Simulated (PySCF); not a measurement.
Gas-phase reaction: SiH₄ + C₄H₈ (1-butene) ⇌ (CH₃)₃Si + CH₃

Computed with PySCF and rigid-rotor harmonic-oscillator thermochemistry at 1 bar. S°(298 K) at PBE0/def2-TZVP differs from the NASA 1993 table for C₄H₈ (1-butene) (-15 J/mol/K); whether the harmonic model or the table's entry is off was not settled. † marks an energy on the PBE0/def2-TZVP geometry and frequencies; other levels use their own. Open shells (unrestricted): (CH₃)₃Si (multiplicity 2), CH₃ (multiplicity 2); the rest are closed-shell singlets. (CH₃)₃Si: computed as isolated molecules; such fragments, hydroxides, amides, oligomers or adducts are transient or little studied in the gas. The harmonic model lacks anharmonicity and excited electronic states, which grow with temperature; levels with a mode under 35 cm⁻¹ are left out. Internal rotation in C₄H₈ (1-butene), (CH₃)₃Si is treated as a harmonic vibration of one conformer, which makes the entropy rough.

ΔH° and ΔS° at 298 K: M06-2X/def2-TZVP† 131 kJ, 35 J/K; PBE/def2-TZVP† 126 kJ, 35 J/K; PBE0/def2-QZVP† 113 kJ, 35 J/K; PBE0/def2-SVP† 134 kJ, 35 J/K; PBE0/def2-TZVP 117 kJ, 35 J/K; r2SCAN/def2-TZVP† 99 kJ, 35 J/K.

Task: With the heat capacities included, give log10 K (1 bar) at 800, 1000, 1400, 1600, 2000 K from M06-2X/def2-TZVP†, PBE/def2-TZVP†, PBE0/def2-QZVP†, PBE0/def2-SVP†, PBE0/def2-TZVP, r2SCAN/def2-TZVP†.

Result: 
```csv
T (K),M06-2X/def2-TZVP†,PBE/def2-TZVP†,PBE0/def2-QZVP†,PBE0/def2-SVP†,PBE0/def2-TZVP,r2SCAN/def2-TZVP†
800,-6.4,-6.0,-5.2,-6.6,-5.4,-4.3
1000,-4.6,-4.3,-3.6,-4.7,-3.8,-2.9
1400,-2.5,-2.3,-1.8,-2.6,-2.0,-1.3
1600,-1.9,-1.7,-1.3,-2.0,-1.4,-0.8
2000,-1.0,-0.9,-0.5,-1.1,-0.6,-0.1
```
